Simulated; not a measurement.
Input file:

```yaml
crystal:
  periodic: [false, false, false]
  atoms:
    - {symbol: C, position_ang: [-0.015433, -0.009008, -1.886660]}
    - {symbol: Ge, position_ang: [-0.016266, -0.025151, -0.101813]}
    - {symbol: Cl, position_ang: [0.031698, 0.034159, 1.988473]}
basis:
  gaussian: {orbitals: cc-pVDZ}
magnetization: {spin_polarized: false, initial_magnetization: 1}
hamiltonian: {xc: hf, pseudopotentials: {relativity: scalar}}
accuracy: high
output: {orbitals: {seedname: orbitals}}
```

```sh
$ dft run in.yaml --threads 1 --pin off --events-out ev --progress --plain --max-ram 2393MiB
```

The program prints:

```
1187 factors; integrals over basis functions are off by at most 4.4e-9 eV
mean field evaluation 1: about -70500.5761 eV, gradient 1.7e1 eV
mean field evaluation 2: about -70500.5868 eV, gradient 1.7e1 eV
mean field evaluation 4: about -70501.5627 eV, gradient 3.4e0 eV
mean field evaluation 8: about -70501.6387 eV, gradient 1.6e-1 eV
mean field evaluation 16: about -70501.6403 eV, gradient 1.0e-8 eV
mean field evaluation 32: about -70501.6415 eV, gradient 2.0e-1 eV
mean field evaluation 64: about -70501.6417 eV, gradient 3.5e-3 eV
mean field evaluation 96: about -70501.6403 eV, gradient 1.0e-2 eV
mean field evaluation 128: about -70501.5491 eV, gradient 3.4e0 eV
mean field evaluation 160: about -70501.3935 eV, gradient 4.5e0 eV
mean field -70501.64273211 eV, -2590.8875826754 hartree, gradient 2.2e-8 eV, S^2 0.750000; 5 other end points of the search recorded, 0 dependent functions left out
reference -70501.64273211 eV, -2590.8875826754 hartree; 28, 27 occupied and 31, 32 virtual orbitals, 1187 factors
Total energy: -70501.64273211 eV, -2590.8875826754 hartree
Relativity: scalar
```

Ran on 1 thread of Arm Neoverse V2, shared host: 8.5 s wall, 0.21 GiB peak host memory.
